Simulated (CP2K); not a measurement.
**C3H2OS (SMILES O=c1cc1S): a chain of runs**

Aim: a structure relaxation (PM3), then a short trajectory (PM3) of C3H2OS. 

The calculation is run with CP2K 2026.2.

4 further runs of the same task are left out: 3 that didn't finish, 1 set aside as unsound or not needed.

**1. The structure to begin with**

The species is C3H2OS (7 atoms), meant as a singlet with charge 0. As SMILES, `O=c1cc1S`. Geometry: relaxed at GFN2-xTB. This is one conformer, not always the lowest. The run starts from this shape.

Bond lengths: O1–C2 1.189 Å, C2–C3 1.412 Å, C2–C4 1.454 Å, C3–C4 1.362 Å, C4–S5 1.700 Å, C3–H6 1.066 Å, S5–H7 1.339 Å. Angles: O1–C2–C3 155.4°, O1–C2–C4 147.9°, C3–C2–C4 56.7°, C2–C3–C4 63.2°, C2–C4–C3 60.1°, C2–C4–S5 155.5°, C3–C4–S5 144.4°, C2–C3–H6 151.3°, C4–C3–H6 145.5°, C4–S5–H7 95.9°.

**2. A structure relaxation at PM3 (run 1)**

molecule.xyz reads:

```xyz
7

O     -1.209600    -1.416590     1.167310
C     -0.338690    -0.726040     0.743650
C      0.959640    -0.172460     0.711880
C      0.092660     0.239170    -0.253930
S     -0.087020     1.241350    -1.615290
H      1.946640    -0.081730     1.103130
H     -1.363630     0.916300    -1.856740
```

gas.inp reads:

```
&GLOBAL
  PROJECT_NAME gas
  RUN_TYPE GEO_OPT
  PRINT_LEVEL LOW
&END GLOBAL

&FORCE_EVAL
  METHOD QS
  &DFT
    &QS
      METHOD PM3
      EPS_DEFAULT 1.0E-10
      &SE
        &COULOMB
          CUTOFF [angstrom] 50
          RC_RANGE [angstrom] 0
        &END COULOMB
        &EXCHANGE
          CUTOFF [angstrom] 50
          RC_RANGE [angstrom] 0
        &END EXCHANGE
      &END SE
    &END QS
    &POISSON
      PERIODIC NONE
      POISSON_SOLVER ANALYTIC
    &END POISSON
    &SCF
      SCF_GUESS ATOMIC
      EPS_SCF 1.0E-06
      MAX_SCF 80
      &DIAGONALIZATION
        ALGORITHM STANDARD
      &END DIAGONALIZATION
      &MIXING
        METHOD DIRECT_P_MIXING
        ALPHA 0.4
      &END MIXING
    &END SCF
    &PRINT
      &MOMENTS
        PERIODIC F
        REFERENCE COM
        MAX_MOMENT 1
      &END MOMENTS
      &MULLIKEN OFF
      &END MULLIKEN
      &HIRSHFELD OFF
      &END HIRSHFELD
    &END PRINT
  &END DFT
  &SUBSYS
    &CELL
      ABC 11.3 10.7 11
      PERIODIC NONE
    &END CELL
    &TOPOLOGY
      COORD_FILE_NAME molecule.xyz
      COORD_FILE_FORMAT XYZ
      &CENTER_COORDINATES
      &END CENTER_COORDINATES
    &END TOPOLOGY
  &END SUBSYS
&END FORCE_EVAL

&MOTION
  &GEO_OPT
    OPTIMIZER BFGS
    MAX_ITER 100
    MAX_FORCE 4.5E-04
    RMS_FORCE 3.0E-04
  &END GEO_OPT
  &PRINT
    &TRAJECTORY
      &EACH
        GEO_OPT 1
      &END EACH
    &END TRAJECTORY
    &FORCES ON
      &EACH
        GEO_OPT 1
      &END EACH
    &END FORCES
    &RESTART OFF
    &END RESTART
    &RESTART_HISTORY OFF
    &END RESTART_HISTORY
  &END PRINT
&END MOTION
```

Launch:

```
$ OMP_NUM_THREADS=1 cp2k.psmp -i gas.inp -o gas.out
```

Log:

```text
CP2K| version string:                                       CP2K version 2026.2
 CP2K| Input file name                                                   gas.inp

 GLOBAL| Basis set file name                                           BASIS_SET
 GLOBAL| Potential file name                                           POTENTIAL
 GLOBAL| Coordinate file name                                       molecule.xyz
 GLOBAL| Method name                                                        CP2K
 GLOBAL| Project name                                                        gas
 GLOBAL| Run type                                                        GEO_OPT
 GLOBAL| FFT library                                                       FFTW3
 GLOBAL| Diagonalization library                                       ScaLAPACK
 GLOBAL| Global print level                                                  LOW
 GLOBAL| Total number of message passing processes                             1
 GLOBAL| Number of threads for this process                                    1
 GLOBAL| CPU model name           Intel(R) Xeon(R) Platinum 8259CL CPU @ 2.50GHz

 GENERATE|  Preliminary Number of Bonds generated:                             0
 GENERATE|  Achieved consistency in connectivity generation.

                                   2008 - 2015

 SEMIEMPIRICAL|                             Coulomb Integral cutoff/taper values
 SEMIEMPIRICAL| Cutoff [a.u.]                                             94.486
 SEMIEMPIRICAL| Taper  [a.u.]                                             94.486
 SEMIEMPIRICAL| Range  [a.u.]                                              0.000

 SEMIEMPIRICAL|                            Exchange Integral cutoff/taper values
 SEMIEMPIRICAL| Cutoff [a.u.]                                             94.486
 SEMIEMPIRICAL| Taper  [a.u.]                                             94.486
 SEMIEMPIRICAL| Range  [a.u.]                                              0.000

 TOTAL NUMBERS AND MAXIMUM NUMBERS

  Total number of            - Atomic kinds:                                   4
                             - Atoms:                                          7
                             - Shell sets:                                    12
                             - Shells:                                        12
                             - Primitive Cartesian functions:                 72
                             - Cartesian basis functions:                     22
                             - Spherical basis functions:                     22

  Maximum angular momentum of the orbital basis functions:                     1

 SCF PARAMETERS         Density guess:                                    ATOMIC
                        --------------------------------------------------------
                        max_scf:                                              80
                        max_scf_history:                                       0
                        max_diis:                                              4
                        --------------------------------------------------------
                        eps_scf:                                        1.00E-06
                        eps_scf_history:                                0.00E+00
                        eps_diis:                                       1.00E-01
                        eps_eigval:                                     1.00E-05
                        --------------------------------------------------------
                        level_shift [a.u.]:                             0.000000
                        --------------------------------------------------------
                        Mixing method:                           DIRECT_P_MIXING
                        --------------------------------------------------------
                        No outer SCF

 BFGS| Use rational function optimization for step estimation:                NO
 BFGS| Use model Hessian for initial guess:                                  YES
 BFGS| Restart Hessian:                                                       NO
 BFGS| Trust radius:                                                       0.472

 *******************************************************************************
 ***                     STARTING GEOMETRY OPTIMIZATION                      ***
 ***                                   BFGS                                  ***
 *******************************************************************************

 Extrapolation method: initial_guess

 Number of electrons:                                                         26
 Number of occupied orbitals:                                                 13
 Number of molecular orbitals:                                                13

 Number of orbital functions:                                                 22
 Number of independent orbital functions:                                     22

 SCF WAVEFUNCTION OPTIMIZATION

[... 28 lines left out ...]
  Total energy [eV]:                                         -863.27014766011632
[... 5 lines left out ...]
 SE_DIPOLE| Moment [a.u.]          -0.38826104      -0.43533192       0.34927438
[... 8 lines left out ...]
 OPT| Total energy [hartree]                                      -31.7245955667
[... 40 lines left out ...]
  Total energy [eV]:                                         -863.30202315335021
[... 5 lines left out ...]
 SE_DIPOLE| Moment [a.u.]          -0.38352509      -0.44100966       0.35892676
[... 8 lines left out ...]
 OPT| Total energy [hartree]                                      -31.7257669696
[... 13 lines left out ...]
 OPT| Convergence limit for RMS step size                           0.0015000000
[... 4 lines left out ...]
 OPT| Maximum gradient is converged                                           NO
[... 22 lines left out ...]
  Step     Update method      Time    Convergence         Total energy    Change
[... 22 lines left out ...]
  Heat of formation [kcal/mol]:                                35.44180205193188
[... 3 lines left out ...]
 SE_DIPOLE| Moment [Debye]         -0.97513943      -1.13716763       0.93302620
[... 17 lines left out ...]
 OPT| Convergence limit for maximum step size                       0.0030000000
[... 4 lines left out ...]
 OPT| RMS step size is converged                                              NO
[... 6 lines left out ...]
 OPT| Convergence limit for RMS gradient                            0.0003000000
[... 32 lines left out ...]
  *** SCF run converged in    10 steps ***
[... 11 lines left out ...]
 SE_DIPOLE| Dipole type                                             non-periodic
[... 2 lines left out ...]
 SE_DIPOLE| Derivative [a.u.]       0.00000000       0.00000000       0.00000000
[... 17 lines left out ...]
 OPT| Maximum step size is converged                                          NO
[... 6 lines left out ...]
 OPT| Convergence limit for maximum gradient                        0.0004500000
[... 4 lines left out ...]
 OPT| RMS gradient is converged                                               NO
[... 37 lines left out ...]
  Total energy [eV]:                                         -863.30967884136396
[... 5 lines left out ...]
 SE_DIPOLE| Moment [a.u.]          -0.38296600      -0.45596597       0.37854008
[... 8 lines left out ...]
 OPT| Total energy [hartree]                                      -31.7260483110
[... 13 lines left out ...]
 OPT| Convergence limit for RMS step size                           0.0015000000
[... 4 lines left out ...]
 OPT| Maximum gradient is converged                                           NO
[... 22 lines left out ...]
  Step     Update method      Time    Convergence         Total energy    Change
[... 21 lines left out ...]
  Heat of formation [kcal/mol]:                                35.39434375429640
[... 3 lines left out ...]
 SE_DIPOLE| Moment [Debye]         -0.97607396      -1.16004285       0.96235232
[... 17 lines left out ...]
 OPT| Convergence limit for maximum step size                       0.0030000000
[... 4 lines left out ...]
 OPT| RMS step size is converged                                             YES
[... 6 lines left out ...]
 OPT| Convergence limit for RMS gradient                            0.0003000000
[... 29 lines left out ...]
  *** SCF run converged in     7 steps ***
[... 6 lines left out ...]
  Total energy [eV]:                                         -863.30981021430364

  Atomic reference energy [eV]:                               864.84462409228831
  Heat of formation [kcal/mol]:                                35.39365165056088

 SE_DIPOLE| Dipole type                                             non-periodic
 SE_DIPOLE| Moment [a.u.]          -0.38500014      -0.45590175       0.37759433
 SE_DIPOLE| Moment [Debye]         -0.97857266      -1.15878655       0.95974896
 SE_DIPOLE| Derivative [a.u.]       0.00000000       0.00000000       0.00000000

 ENERGY| Total FORCE_EVAL ( QS ) energy [hartree]            -31.726053138835894

 OPT| **************************************************************************
 OPT| Step number                                                              6
 OPT| Optimization method                                                   BFGS
 OPT| Total energy [hartree]                                      -31.7260531388
 OPT| Effective energy change [hartree]                            -0.0000011029
 OPT| Predicted energy change [hartree]                            -0.0000008417
 OPT| Scaling factor                                                0.0000000000
 OPT| Step size                                                     0.0018201897
 OPT| Trust radius                                                  0.4724315332
 OPT| Decrease in energy                                                     YES
 OPT| Used time [s]                                                        0.020
 OPT|
 OPT| Maximum step size                                             0.0018201897
 OPT| Convergence limit for maximum step size                       0.0030000000
 OPT| Maximum step size is converged                                         YES
 OPT|
 OPT| RMS step size                                                 0.0008719519
 OPT| Convergence limit for RMS step size                           0.0015000000
 OPT| RMS step size is converged                                             YES
 OPT|
 OPT| Maximum gradient                                              0.0002974949
 OPT| Convergence limit for maximum gradient                        0.0004500000
 OPT| Maximum gradient is converged                                          YES
 OPT|
 OPT| RMS gradient                                                  0.0001236580
 OPT| Convergence limit for RMS gradient                            0.0003000000
 OPT| RMS gradient is converged                                              YES
 OPT| **************************************************************************
 OPT| Estimated peak process memory after this step [MiB]                    188

 *******************************************************************************
 ***                    GEOMETRY OPTIMIZATION COMPLETED                      ***
 *******************************************************************************

 write_final_structure: Optimization converged, writing XYZ file gladly:
  gas-FINAL-1_6.xyz

 write_final_structure: Optimization converged, writing CIF file gladly:
  gas-FINAL-1_6.cif

 write_final_structure: Done!

                    Reevaluating energy at the minimum

 Extrapolation method: ASPC

 Number of electrons:                                                         26
 Number of occupied orbitals:                                                 13
 Number of molecular orbitals:                                                13

 Number of orbital functions:                                                 22
 Number of independent orbital functions:                                     22

 SCF WAVEFUNCTION OPTIMIZATION

  Step     Update method      Time    Convergence         Total energy    Change
  ------------------------------------------------------------------------------
     1 P_Mix/Diag. 0.40E+00    0.0     0.00031827       -31.7260526671 -3.17E+01
     2 P_Mix/Diag. 0.40E+00    0.0     0.00024204       -31.7260527986 -1.31E-07
     3 DIIS/Diag.  0.29E-04    0.0     0.00030992       -31.7260528998 -1.01E-07
     4 DIIS/Diag.  0.13E-04    0.0     0.00003071       -31.7260531356 -2.36E-07
     5 DIIS/Diag.  0.19E-04    0.0     0.00001943       -31.7260531322  3.44E-09
     6 DIIS/Diag.  0.15E-04    0.0     0.00007761       -31.7260531345 -2.35E-09
     7 DIIS/Diag.  0.40E-06    0.0     0.00000108       -31.7260531388 -4.28E-09
     8 DIIS/Diag.  0.19E-06    0.0     0.00000078       -31.7260531388 -4.34E-12

  *** SCF run converged in     8 steps ***

  Core-core repulsion energy [eV]:                           1613.37288751412689
  Core Hamiltonian energy [eV]:                             -1353.92576046479508
  Two-electron integral energy [eV]:                        -2245.51387452738663
  Electronic energy [eV]:                                   -2476.68269772848817

  Total energy [eV]:                                         -863.30981021436139

  Atomic reference energy [eV]:                               864.84462409228831
  Heat of formation [kcal/mol]:                                35.39365164922773

 SE_DIPOLE| Dipole type                                             non-periodic
 SE_DIPOLE| Moment [a.u.]          -0.38500038      -0.45590187       0.37759419
 SE_DIPOLE| Moment [Debye]         -0.97857327      -1.15878685       0.95974860
 SE_DIPOLE| Derivative [a.u.]       0.00000000       0.00000000       0.00000000

 ENERGY| Total FORCE_EVAL ( QS ) energy [hartree]            -31.726053138835717

 MEMORY| Estimated peak process memory [MiB]                                 188

 -------------------------------------------------------------------------------
 -                                                                             -
 -                                T I M I N G                                  -
 -                                                                             -
 -------------------------------------------------------------------------------
 SUBROUTINE                       CALLS  ASD         SELF TIME        TOTAL TIME
                                MAXIMUM       AVERAGE  MAXIMUM  AVERAGE  MAXIMUM
 CP2K                                 1  1.0    0.004    0.004    0.206    0.206
 cp_geo_opt                           1  2.0    0.000    0.000    0.195    0.195
 geoopt_bfgs                          1  3.0    0.002    0.002    0.195    0.195
 cp_eval_at                           8  4.0    0.001    0.001    0.187    0.187
 qs_energies                          8  5.9    0.000    0.000    0.171    0.171
 qs_forces                            7  5.0    0.001    0.001    0.166    0.166
 scf_env_do_scf                       8  6.9    0.000    0.000    0.153    0.153
 scf_env_do_scf_inner_loop           82  7.9    0.004    0.004    0.152    0.152
 qs_scf_new_mos                      82  8.9    0.001    0.001    0.108    0.108
 calculate_dm_sparse                 89  9.9    0.000    0.000    0.060    0.060
 cp_dbcsr_plus_fm_fm_t               89 10.9    0.001    0.001    0.060    0.060
 dbcsr_multiply_generic              89 11.9    0.003    0.003    0.047    0.047
 rebuild_ks_matrix                   89  9.7    0.000    0.000    0.038    0.038
 build_se_fock_matrix                89 10.7    0.001    0.001    0.038    0.038
 qs_ks_update_qs_env                 82  8.9    0.000    0.000    0.033    0.033
 -------------------------------------------------------------------------------

 -------------------------------------------------------------------------------
```

It took 1.2 s on 1 thread of Intel Xeon Platinum 8259CL at 2.50GHz (Skylake/Cascade Lake), shared host; peak memory 0.19 GiB.

Steps, from the record of the run:

```tsv
step	energy from the first frame kept (eV)	largest force (eV/Å)
1	0.0000	0.5153
2	-0.0057	0.3131
3	-0.0073	0.0950
4	-0.0077	0.0414
5	-0.0078	0.0284
6	-0.0078	0.0190
7	-0.0078	0.0190
```

After the run. Bond lengths: O1–C2 1.198 Å, C2–C3 1.421 Å, C2–C4 1.454 Å, C3–C4 1.356 Å, C4–S5 1.663 Å, C3–H6 1.076 Å, S5–H7 1.317 Å. Angles: O1–C2–C3 155.0°, O1–C2–C4 148.7°, C3–C2–C4 56.3°, C2–C3–C4 63.1°, C2–C4–C3 60.6°, C2–C4–S5 153.8°, C3–C4–S5 145.6°, C2–C3–H6 150.0°, C4–C3–H6 146.9°, C4–S5–H7 99.4°.

[end of part 1 of 2]
